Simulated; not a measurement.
Isomers of C4H7F, relaxed with PBE0-D4/def2-TZVP; electronic energies, one conformer each and not always the lowest. Functionals use def2-TZVPP; CBS adds triple-zeta CCSD(T) − MP2 to the MP2 limit of def2-TZVPP and def2-QZVPP.

Question: Order them by energy at frozen-core CCSD(T)/CBS, lowest first. (Estimate.)
A. `CC1(F)CC1`
B. `C=CC(C)F`
C. `FCC1CC1`
D. `C=C(C)CF`
E. `C/C=C/CF`
F. `FC1CCC1`
G. `CC(C)=CF`
H. `C/C=C(/C)F`

Answer: H (0.0 kcal/mol), G (2.7 kcal/mol), B (3.9 kcal/mol), D (5.0 kcal/mol), E (6.1 kcal/mol), F (7.3 kcal/mol), A (10.4 kcal/mol), C (12.3 kcal/mol).

Question: How do PBE0-D4, r2SCAN-D4, B3LYP, HF/CBS(def2) place them (kcal/mol, against `C/C=C(/C)F`)? (An estimate is asked.)

Answer: the program gave:
```csv
isomer,PBE0-D4,r2SCAN-D4,B3LYP,HF/CBS(def2)
`C=C(C)CF`,6.5,6.8,6.3,4.4
`FCC1CC1`,10.5,12.7,15.0,13.6
`CC1(F)CC1`,8.0,9.7,12.8,12.1
`CC(C)=CF`,3.0,3.3,3.4,3.4
`FC1CCC1`,5.8,9.1,11.6,10.0
`C=CC(C)F`,6.2,6.2,5.6,3.3
`C/C=C/CF`,7.2,7.7,6.4,4.6
```

B3LYP here is the variant with VWN-RPA as its local correlation; programs differ in this.

Wall-clock times of runs on species here: PBE0-D4/def2-TZVP vibrational analysis (7 runs), 63 s to 2.3 min each. They ran on 4 threads of various AMD EPYC and Intel Xeon processors (where recorded). Some shared hosts; development build.
